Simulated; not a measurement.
in.yaml

```yaml
crystal:
  periodic: [false, false, false]
  atoms:
    - {symbol: B, position_ang: [0.000000, 0.000000, 0.000000]}
    - {symbol: N, position_ang: [0.000000, 0.000000, 1.755000]}
basis:
  gaussian: {orbitals: 6-31G}
magnetization: {spin_polarized: true, initial_magnetization: 0}
correlation: {method: ccsd_t, electrons: outside_noble_gas}
```

```sh
$ dft run in.yaml --threads 1 --pin off --events-out ev --progress --plain --max-ram 2393MiB
```

Log:

```
258 factors; integrals over basis functions are off by at most 1.2e-4 eV
mean field evaluation 1: about -2137.2371 eV, gradient 2.8e1 eV
mean field evaluation 2: about -2137.2380 eV, gradient 2.8e1 eV
mean field evaluation 4: about -2142.9486 eV, gradient 3.3e0 eV
mean field evaluation 8: about -2143.1716 eV, gradient 2.5e-1 eV
mean field evaluation 16: about -2143.5199 eV, gradient 2.2e0 eV
mean field evaluation 32: about -2146.7220 eV, gradient 1.7e-6 eV
mean field evaluation 64: about -2146.1531 eV, gradient 1.2e-3 eV
mean field evaluation 96: about -2143.1317 eV, gradient 1.6e0 eV
mean field evaluation 128: about -2144.3488 eV, gradient 4.3e-4 eV
mean field evaluation 160: about -2146.9860 eV, gradient 6.4e-2 eV
...
mean field evaluation 1056: about -2146.0675 eV, gradient 6.5e-1 eV
mean field evaluation 1088: about -2146.9745 eV, gradient 4.2e-1 eV
mean field evaluation 1120: about -2145.8237 eV, gradient 4.2e-1 eV
mean field evaluation 1152: about -2145.8421 eV, gradient 3.3e-1 eV
mean field evaluation 1184: about -2146.0849 eV, gradient 4.4e-1 eV
mean field evaluation 1216: about -2145.6619 eV, gradient 1.9e0 eV
mean field evaluation 1248: about -2146.0354 eV, gradient 4.0e-1 eV
mean field evaluation 1280: about -2146.0523 eV, gradient 3.7e-1 eV
mean field evaluation 1312: about -2146.0821 eV, gradient 1.0e-3 eV
mean field -2146.98934920 eV, -78.9004033013 hartree, gradient 2.4e-6 eV, S^2 1.842237; 28 other end points of the search recorded, 0 dependent functions left out
determinant -2146.98934920 eV, -78.9004033013 hartree, with singles and doubles -2150.36495321 eV, -79.0244544608 hartree
determinant -2146.72196849 eV, -78.8905772415 hartree, with singles and doubles -2150.34452579 eV, -79.0237037671 hartree
determinant -2146.72124922 eV, -78.8905508089 hartree, with singles and doubles -2150.34945453 eV, -79.0238848949 hartree
determinant -2146.61311290 eV, -78.8865768725 hartree, with singles and doubles -2150.35841054 eV, -79.0242140221 hartree
determinant -2146.15306869 eV, -78.8696705595 hartree, with singles and doubles -2149.23321829 eV, -78.9828639694 hartree
determinant -2146.08774991 eV, -78.8672701386 hartree, with singles and doubles -2150.43054089 eV, -79.0268647636 hartree
determinant -2146.08210363 eV, -78.8670626416 hartree, with singles and doubles -2150.08515172 eV, -79.0141719457 hartree
determinant -2146.03060121 eV, -78.8651699628 hartree, with singles and doubles -2150.33949019 eV, -79.0235187122 hartree
determinant -2144.98426315 eV, -78.8267177483 hartree, with singles and doubles -2149.06421136 eV, -78.9766530795 hartree
determinant -2144.34882145 eV, -78.8033656964 hartree, with singles and doubles -2147.78742260 eV, -78.9297319580 hartree
determinant -2143.70202372 eV, -78.7795963182 hartree, with singles and doubles -2146.39998576 eV, -78.8787445945 hartree
determinant -2143.17372870 eV, -78.7601818345 hartree, with singles and doubles -2149.44385909 eV, -78.9906048763 hartree
determinant -2146.98934920 eV, -78.9004033013 hartree, with singles and doubles -2150.44063252 eV, -79.0272356240 hartree
determinant -2146.72196849 eV, -78.8905772415 hartree, with singles and doubles -2150.54781007 eV, -79.0311743263 hartree
determinant -2146.72124922 eV, -78.8905508089 hartree, with singles and doubles -2150.54486992 eV, -79.0310662778 hartree
determinant -2146.61311290 eV, -78.8865768725 hartree, with singles and doubles -2150.56526086 eV, -79.0318156311 hartree
determinant -2146.08774991 eV, -78.8672701386 hartree, with singles and doubles -2150.47425258 eV, -79.0284711386 hartree
determinant -2146.08210363 eV, -78.8670626416 hartree, with singles and doubles -2150.21528063 eV, -79.0189540948 hartree
determinant -2146.03060121 eV, -78.8651699628 hartree, with singles and doubles -2150.40847438 eV, -79.0260538341 hartree
2 core orbitals not correlated: weight in the atoms' cores, before any rotation towards them, 1.000 or more for the frozen orbitals, at most 0.000 for the correlated occupied ones
reference -2146.61311290 eV, -78.8865768725 hartree; 4, 4 occupied and 12, 12 virtual orbitals, 258 factors
second order -2.64990623 eV of doubles, -0.00000000 eV of singles
cycle   1  -3.95214754 eV  change    4.2e-7 eV  update   1.6e-6
perturbative correction -0.30423225 eV, -0.0111803290 hartree
WARN: in the space of 8 natural orbitals, full CI finds another state of this spin 0.868 eV below this run's state, or below the method's energy where it doesn't find this run's state
WARN: the results are in doubt because among natural orbitals full CI differs from the method by +1.545 eV
Total energy: -2150.86949269 eV, -79.0429959447 hartree
In doubt: among natural orbitals full CI differs from the method by +1.545 eV
```

Ran on 1 thread of Arm Neoverse V2, shared host: 2.3 s wall, 0.08 GiB peak host memory.
